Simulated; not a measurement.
Pulling on the S1–H2 bond in H2S (SMILES S) (multiplicity 1 held, fragments rigid). Energies count from the point at 1.343 Å.
Geometry at that point (charge 0, multiplicity 1):
```tsv
atom	x (Å)	y (Å)	z (Å)
S	-0.0004	0.1031	0.0000
H	-0.9673	-0.8283	0.0000
H	0.9732	-0.8214	0.0000
```

R- and RO- levels are restricted; in cc, def2 and unpolarised 6-31G sets they are followed outwards from rest. Unrestricted levels (U-) break spin symmetry where that is lower. Curves can end on different states.

Frozen-core correlation.

Run with Gaussian orbitals.

Problem. One of these levels gives 93.99 kcal/mol for the energy at R = 4.296 Å. Name it.
(A) U-PBE/cc-pV(T+d)Z
(B) R-CCSD(T)/cc-pV(T+d)Z
(C) R-r2SCAN/cc-pV(T+d)Z

Solution. A, U-PBE/cc-pV(T+d)Z. The others give 136.34 (R-r2SCAN/cc-pV(T+d)Z), 85.26 (R-CCSD(T)/cc-pV(T+d)Z). This far out, coupled cluster on a closed-shell reference breaks down (its curves end too high or turn over), so the R-CCSD(T) value reflects a failure of the method and is not the bond's true energy.

Doubts at one or more of the structures used: a spin-contaminated determinant (U-PBE/cc-pV(T+d)Z); a restricted determinant that unrestricted orbitals would lower (R-r2SCAN/cc-pV(T+d)Z, R-CCSD(T)/cc-pV(T+d)Z); other coupled-cluster roots lie near (R-CCSD(T)/cc-pV(T+d)Z).
